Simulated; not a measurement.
This script for a short molecular-dynamics run of CH5Si, SMILES C[SiH2] with the DFT code, driven from Python holds a mistake.

`run_md.py`:
```python
"""Molecular dynamics of one CH5Si molecule."""

import warnings

import dft as az
import numpy as np

BASIS = "6-31G*"
XC = "B3LYP"
N_STEPS = 20
TEMPERATURE_K = 800

GEOMETRY = """
C    -0.12326   -0.80794    0.08950
Si    0.17796    1.05397    0.26219
H    -0.20707   -1.09176   -0.95880
H     0.69035   -1.38449    0.52123
H    -1.04188   -1.10943    0.58527
H    -0.94783    1.85864   -0.19601
H     1.45172    1.48101   -0.30339
"""

warnings.simplefilter("ignore", az.DeckWarning)

geometry = az.Crystal.molecule()
for line in GEOMETRY.strip().splitlines():
    symbol, *xyz = line.split()
    geometry = geometry.atom(symbol, [float(v) for v in xyz])

model = (
    geometry.calculation()
    .basis(gaussian=BASIS)
    .functional(XC)
    .spin("collinear", total=5)
    .md("nve", timestep=0.5, steps=N_STEPS, temperature=TEMPERATURE_K, initial_velocities="maxwell_boltzmann", seed=67)
)
frames = []
model.session().plan().execute(on_event=lambda e: frames.append(e["data"]) if e["event"] == "md_step" else None)
print("t (fs)   E_pot (eV)      E_kin (eV)   T (K)   d(0-1) (A)")
for f in frames[::1]:
    xyz = np.array(f["positions_ang"])
    print(f"{f['time_fs']:6.2f} {f['lagrangian_ev']:14.5f} {f['e_kin_ev']:10.5f} {f['temperature_k']:8.1f} {np.linalg.norm(xyz[0] - xyz[1]):9.4f}")
kept = np.array([f["conserved_ev"] for f in frames])
print(f"conserved energy moves by at most {1000 * np.ptp(kept):.3f} meV")
```

```console
$ python run_md.py
t (fs)   E_pot (eV)      E_kin (eV)   T (K)   d(0-1) (A)
  0.00    -8977.66508    0.51704    800.0    1.8940
  0.50    -8977.85648    0.70510   1091.0    1.8962
  1.00    -8978.26591    1.11056   1718.3    1.9001
  1.50    -8978.83080    1.67066   2585.0    1.9056
  2.00    -8979.47640    2.31182   3577.0    1.9127
  2.50    -8980.13004    2.96221   4583.3    1.9213
  3.00    -8980.73469    3.56515   5516.3    1.9314
  3.50    -8981.25550    4.08577   6321.8    1.9429
  4.00    -8981.68258    4.51766   6990.0    1.9558
  4.50    -8982.09362    4.94802   7655.9    1.9699
  5.00    -8982.63115    5.46153   8450.5    1.9846
  5.50    -8983.16926    5.99807   9280.6    1.9996
  6.00    -8983.66229    6.49050  10042.6    2.0146
  6.50    -8984.09662    6.92462  10714.2    2.0297
  7.00    -8984.46465    7.29285  11284.0    2.0447
  7.50    -8984.76510    7.59393  11749.8    2.0595
  8.00    -8985.00335    7.83313  12120.0    2.0741
  8.50    -8985.19021    8.02105  12410.7    2.0884
  9.00    -8985.33813    8.16975  12640.8    2.1024
  9.50    -8985.45612    8.28809  12823.9    2.1160
 10.00    -8985.54752    8.37962  12965.5    2.1293
conserved energy moves by at most 26.398 meV
```

The script ran to its end, but the result can't be trusted. Why?

The fault: the spin state is higher than the ground state's. The change:

```diff
--- before
+++ after
@@ -33,3 +33,3 @@
     .functional(XC)
-    .spin("collinear", total=5)
+    .spin("collinear", total=1)
     .md("nve", timestep=0.5, steps=N_STEPS, temperature=TEMPERATURE_K, initial_velocities="maxwell_boltzmann", seed=67)
```

With that change:

Running `python run_md.py` prints:
```text
t (fs)   E_pot (eV)      E_kin (eV)   T (K)   d(0-1) (A)
  0.00    -8994.91916    0.51704    800.0    1.8940
  0.50    -8994.90935    0.50734    785.0    1.8954
  1.00    -8994.88019    0.47858    740.5    1.8967
  1.50    -8994.83782    0.43675    675.8    1.8979
  2.00    -8994.79055    0.38998    603.4    1.8991
  2.50    -8994.74614    0.34591    535.2    1.9002
  3.00    -8994.70994    0.30984    479.4    1.9013
  3.50    -8994.68420    0.28406    439.5    1.9023
  4.00    -8994.66841    0.26812    414.9    1.9033
  4.50    -8994.66015    0.25963    401.7    1.9042
  5.00    -8994.65588    0.25512    394.7    1.9051
  5.50    -8994.65180    0.25082    388.1    1.9059
  6.00    -8994.64469    0.24360    376.9    1.9066
  6.50    -8994.63300    0.23197    358.9    1.9071
  7.00    -8994.61797    0.21720    336.1    1.9075
  7.50    -8994.60405    0.20371    315.2    1.9076
  8.00    -8994.59796    0.19801    306.4    1.9074
  8.50    -8994.60582    0.20602    318.8    1.9070
  9.00    -8994.62979    0.22975    355.5    1.9061
  9.50    -8994.66608    0.26548    410.8    1.9050
 10.00    -8994.70612    0.30491    471.8    1.9035
conserved energy moves by at most 2.325 meV
```

Total energies depend on the basis set; only differences at equal settings carry meaning. The trajectory is only some femtoseconds long, so its temperature is not equilibrated; where the script doesn't relax first, it starts from a rough generated geometry. The species is open-shell (spin multiplicity 2). b3lyp holds the VWN-RPA fit, as in Gaussian; the form of ORCA and Turbomole is b3lyp5. The temperature counts the internal degrees of freedom alone. Run time: 19 s on 1 thread of Intel(R) Xeon(R) 6975P-C (Granite Rapids), on a shared host, peak memory 0.19 GiB.

(Lines on the test bed's own set-up are left out of the output.)
